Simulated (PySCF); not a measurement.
Isomers of C6H4. Level of theory: PySCF 2.14.0, PBE0-D3(BJ)/def2-SVP geometry optimisation, gas phase. One conformer each; no zero-point energy, no entropy. No frequencies were run at this level. Point groups hold within 0.08 Å.

Problem. Order them by energy at this level, lowest first, and give relative energies in kJ/mol.
A. `C#CC(C#C)=C`
B. `C#CC=C=C=C`
C. `C#C/C=C\C#C`
D. `C(=C1C=C1)C#C`
E. `C#CC1=CC1=C`
F. `C#CC#CC=C`
G. `C#C/C=C/C#C`

Solution. F (0.0), G (22.3), C (23.8), A (41.3), B (42.2), D (75.8), E (77.5).

As drawn, the highest has a three-membered ring, which the lowest lacks. Neighbours about 10 kJ/mol apart or less (C#C/C=C/C#C and C#C/C=C\C#C; C#CC(=C)C#C and C#CC=C=C=C; C#CC=C1C=C1 and C#CC1=CC1=C) can change places with a better method, another conformer or zero-point energy. C#C/C=C/C#C and C#C/C=C\C#C are stereoisomers, 1.5 kJ/mol apart in the conformers taken.

```json
{"SMILES": "C#CC#CC=C", "E (Eh)": "-230.44108", "E rel (kJ/mol)": "0.0", "dipole (D)": "0.75", "point group": "Cs", "A, B, C (MHz)": "40998, 1354, 1310"}
{"SMILES": "C#C/C=C/C#C", "E (Eh)": "-230.43258", "E rel (kJ/mol)": "22.3", "dipole (D)": "0.00", "point group": "C2h", "A, B, C (MHz)": "46938, 1446, 1403"}
{"SMILES": "C#C/C=C\\C#C", "E (Eh)": "-230.43202", "E rel (kJ/mol)": "23.8", "dipole (D)": "0.09", "point group": "C2v", "A, B, C (MHz)": "7094, 2531, 1866"}
{"SMILES": "C#CC(=C)C#C", "E (Eh)": "-230.42534", "E rel (kJ/mol)": "41.3", "dipole (D)": "0.35", "point group": "C2v", "A, B, C (MHz)": "6200, 2840, 1948"}
{"SMILES": "C#CC=C=C=C", "E (Eh)": "-230.42500", "E rel (kJ/mol)": "42.2", "dipole (D)": "0.51", "point group": "Cs", "A, B, C (MHz)": "19228, 1519, 1408"}
{"SMILES": "C#CC=C1C=C1", "E (Eh)": "-230.41221", "E rel (kJ/mol)": "75.8", "dipole (D)": "3.42", "point group": "Cs", "A, B, C (MHz)": "15347, 2066, 1821"}
{"SMILES": "C#CC1=CC1=C", "E (Eh)": "-230.41156", "E rel (kJ/mol)": "77.5", "dipole (D)": "1.81", "point group": "Cs", "A, B, C (MHz)": "11037, 2248, 1867"}
```

Problem. As an exercise, what shares would exp(−E/RT) give at 500 K from these electronic energies alone (no entropy, no degeneracies)?

Solution. RT = 4.157 kJ/mol: C#CC#CC=C 99.2 %, C#C/C=C/C#C 0.5 %, C#C/C=C\C#C 0.3 %, C#CC(=C)C#C under 0.1 %, C#CC=C=C=C under 0.1 %, C#CC=C1C=C1 under 0.1 %, C#CC1=CC1=C under 0.1 %.

Timing: 7 timed runs behind this (PBE0-D3(BJ)/def2-SVP geometry optimisation; inputs of 10 atoms) took 12 to 28 s of wall time each (median 17 s), on one thread of various Arm Neoverse and Intel Xeon processors (where recorded). Some hosts were shared with other jobs.
